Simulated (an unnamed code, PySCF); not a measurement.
Gas-phase reaction (SMILES): C1CN1 + 3 [H][H] (H2) → 2 C (CH4) + N (NH3); energy of full hydrogenation.

Geometries: B3LYP-D3(BJ)/def2-TZVP minima from the unnamed code. Correlated levels leave the core frozen unless marked. No spin-orbit coupling. No relativistic terms. CBS(X,Y): correlation extrapolated as X^-3; Hartree-Fock from the larger set. The bracket is a focal-point correction in the basis named. Thermal terms are rigid-rotor harmonic-oscillator values from B3LYP-D3(BJ) frequencies (PySCF) at 298.15 K and 1 atm. 1 Eh = 627.5095 kcal/mol.

```
species      E, RI-MP2/CBS(cc-pVTZ,cc-pVQZ)+[CCSD(T)-MP2]/cc-pVTZ (unnamed code) (Eh)  E, PBE0-D4/def2-TZVPD (unnamed code + dftd4) (Eh)  H - E (Eh)  G - E (Eh)
-----------  ------------------------------------------------------------------  -------------------------------------------  ----------  ----------
C1CN1                                                                -133.75994                                   -133.81735     0.07426     0.04591
[H][H] (H2)                                                            -1.17529                                     -1.16831     0.01336    -0.00144
C (CH4)                                                               -40.46125                                    -40.47492     0.04840     0.02728
N (NH3)                                                               -56.50668                                    -56.51535     0.03799     0.01614
```

### Question
Work out ΔE and ΔH, ΔG, ΔS and the equilibrium constant at 298.15 K at the first level, then ΔH at the second.

### Answer

1. ΔE = [2×(-40.46125) + (-56.50668)] - [(-133.75994) + 3×(-1.17529)] = -0.14337 Eh = -90.0 kcal/mol at RI-MP2/CBS(cc-pVTZ,cc-pVQZ)+[CCSD(T)-MP2]/cc-pVTZ.
2. The terms H - E add up to 0.02045 Eh, so ΔH = (-0.14337 + (0.02045))×627.5095 = -77.1 kcal/mol.
3. The terms G - E add up to 0.02911 Eh, so ΔG = -71.7 kcal/mol, and ΔS = (0.02045 - (0.02911))×627509.5/298.15 = -18.2 cal/(mol K).
4. log10 K = -ΔG/(RT ln 10) = 52.6, with RT ln 10 = 1.3642 kcal/mol.
5. At PBE0-D4/def2-TZVPD the same steps give ΔE = -89.7 and ΔH = -76.8 kcal/mol, a shift of +0.3 from the first level.
6. Tabulated enthalpies of formation (C1CN1 30.2 kcal/mol, G2/97 table; [H][H] (H2) 0.0 kcal/mol, zero by definition; C (CH4) -17.8 kcal/mol, ATcT 1.112; N (NH3) -10.9 kcal/mol, ATcT 1.112) give ΔH = -76.7, so the errors are -0.4 and -0.1 kcal/mol; the tables hold anharmonic motion, scalar relativity, which both levels lack, and core correlation, which the frozen-core level lacks. G2/97 and CRC values are older and not checked against later work.
